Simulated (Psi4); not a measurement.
# wB97X-D/def2-TZVPPD (density fitting, sweep point 5) run of [CF3]+ (SMILES F[C+](F)F)

Aim: the energy change on altering one bond length of [CF3]+ at wB97X-D/def2-TZVPPD (density fitting, sweep point 5), from 2 runs. 

The calculation is run with Psi4 1.11.

## Step 1: The molecule

The species is [CF3]+ (4 atoms), meant as a singlet with charge +1. SMILES: `F[C+](F)F`. The shape is that of a PBE0-D4/def2-TZVP optimisation.

Bond lengths: F1–C2 1.230 Å, C2–F3 1.230 Å, C2–F4 1.230 Å. Angles: F1–C2–F3 120.0°, F1–C2–F4 120.0°, F3–C2–F4 120.0°.

## Step 2: A single-point energy at wB97X-D/def2-TZVPPD (density fitting, sweep point 5)

The input, cf3.inp:

```
memory 1.6 GB

molecule {
  1 1
  F      0.698600    -0.114600     1.005400
  C      0.000000     0.000000     0.000000
  F     -0.609500    -0.973400    -0.439400
  F     -0.089000     1.088000    -0.566000
  symmetry c1
}

set globals {
  basis                def2-TZVPPD
  reference            rks
  puream               true
  scf_type             df
  dft_radial_points    99
  dft_spherical_points 590
}

e, wfn = energy('wb97x-d', return_wfn=True)
```

On the command line:

```sh
$ psi4 cf3.inp cf3.out -n 1
```

cf3.out:

```text
[...]
  Running in c1 symmetry.
[...]
  Nuclear repulsion =  130.092792016670501
[...]
  Multiplicity = 1
[...]
  Nalpha       = 16
  Nbeta        = 16
[...]
    Number of basis functions: 157
[...]
   @DF-RKS iter   1:  -337.20165069135402    4.46439e-01   3.28913e-03 ADIIS/DIIS
[...]
   @DF-RKS iter   6:  -337.29521531947887   -2.40446e-07   6.84203e-07 DIIS
[...]
    Orbital Energies [Eh]
    ---------------------
    Doubly Occupied:
       1A    -25.237630     2A    -25.237627     3A    -25.237608
       4A    -10.953262     5A     -1.843254     6A     -1.751429
       7A     -1.751424     8A     -1.151655     9A     -1.083368
      10A     -1.083363    11A     -1.046529    12A     -0.926122
      13A     -0.926113    14A     -0.910561    15A     -0.910559
      16A     -0.873501
[...]
  @DF-RKS Final Energy:  -337.29521531947887
   => Energetics <=
    Nuclear Repulsion Energy =            130.0927920166705007
    One-Electron Energy =                -715.1966851339445839
    Two-Electron Energy =                 273.6929349179105202
    DFT Exchange-Correlation Energy =     -25.8840979467849479
    Empirical Dispersion Energy =          -0.0001591733303658
    VV10 Nonlocal Energy =                  0.0000000000000000
    Total Energy =                       -337.2952153194788707
[...]
 Multipole Moments:
 ------------------------------------------------------------------------------------
     Multipole            Electronic (a.u.)      Nuclear  (a.u.)        Total (a.u.)
 ------------------------------------------------------------------------------------
 L = 1.  Multiply by 2.5417464519 to convert [e a0] to [Debye]
 Dipole X            :         -0.0000270           -0.0000164           -0.0000434
 Dipole Y            :          0.0000158            0.0000000            0.0000158
 Dipole Z            :          0.0000042            0.0000000            0.0000042
 Magnitude           :                                                    0.0000464
[...]
```

It took 9.3 s on 1 thread of Intel Xeon Platinum 8488C (Sapphire Rapids), shared host; peak memory 1.3 GiB.

## Step 3: The distorted shape at the same level

The input, calc.dat:

```
memory 1600 mb

molecule geom {
  1 1
  F      1.047926    -0.171904     1.508138
  C      0.000000     0.000000     0.000000
  F     -0.609500    -0.973400    -0.439400
  F     -0.089000     1.088000    -0.566000
  symmetry c1
}

set basis def2-TZVPPD
set puream true
set scf_type df
set dft_radial_points 99
set dft_spherical_points 590

energy("wb97x-d")
print_variables()
```

On the command line:

```sh
$ psi4 -i calc.dat -o calc.out -n 1
```

calc.out:

```text
[...]
  Running in c1 symmetry.
[...]
  Nuclear repulsion =  114.082768816905656
[...]
  Multiplicity = 1
[...]
  Nalpha       = 16
  Nbeta        = 16
[...]
    Number of basis functions: 157
[...]
   @DF-RKS iter   1:  -336.91841585100821    1.16975e-01   4.30876e-03 ADIIS/DIIS
[...]
   @DF-RKS iter  10:  -337.14531702190618   -3.46266e-08   1.50396e-07 DIIS
[...]
    Orbital Energies [Eh]
    ---------------------
    Doubly Occupied:
       1A    -25.283586     2A    -25.283563     3A    -25.141584
       4A    -10.979529     5A     -1.846889     6A     -1.781655
       7A     -1.537023     8A     -1.171497     9A     -1.092370
      10A     -1.038992    11A     -1.037329    12A     -0.941938
      13A     -0.927029    14A     -0.842642    15A     -0.784274
      16A     -0.782616
[...]
  @DF-RKS Final Energy:  -337.14531702190618
   => Energetics <=
    Nuclear Repulsion Energy =            114.0827688169056557
    One-Electron Energy =                -683.9072148047359860
    Two-Electron Energy =                 258.3629906655745572
    DFT Exchange-Correlation Energy =     -25.6834629087554127
    Empirical Dispersion Energy =          -0.0003987908949689
    VV10 Nonlocal Energy =                  0.0000000000000000
    Total Energy =                       -337.1453170219061803
[...]
 Multipole Moments:
 ------------------------------------------------------------------------------------
     Multipole            Electronic (a.u.)      Nuclear  (a.u.)        Total (a.u.)
 ------------------------------------------------------------------------------------
 L = 1.  Multiply by 2.5417464519 to convert [e a0] to [Debye]
 Dipole X            :         -0.4048257           -0.0573314           -0.4621571
 Dipole Y            :          0.0664173            0.0094020            0.0758193
 Dipole Z            :         -0.5825917           -0.0824857           -0.6650775
 Magnitude           :                                                    0.8134284
[...]
```

It took 12 s on 1 thread of Intel Xeon Platinum 8488C (Sapphire Rapids), shared host; peak memory 1.2 GiB.

## Step 4: Results

At wB97X-D/def2-TZVPPD (density fitting, sweep point 5):

```
                                                         quantity          value
                                        first shape: total energy  -337.29522 Eh
                                         first shape: HOMO energy      -23.77 eV
                                         first shape: LUMO energy       -8.37 eV
                                       first shape: HOMO–LUMO gap       15.40 eV
                                   first shape: dispersion energy   -0.42 kJ/mol
                                    distorted shape: total energy  -337.14532 Eh
                                     distorted shape: HOMO energy      -21.30 eV
                                     distorted shape: LUMO energy      -10.79 eV
                                   distorted shape: HOMO–LUMO gap       10.51 eV
                               distorted shape: dispersion energy   -1.05 kJ/mol
energy change with the F1–C2 bond stretched from 1.230 to 1.844 Å       4.079 eV
```

What this shows: With the F1–C2 bond stretched from 1.230 to 1.844 Å the energy rises by 4.08 eV (94 kcal/mol). The first shape isn't relaxed at this level, so the change isn't measured from a minimum.
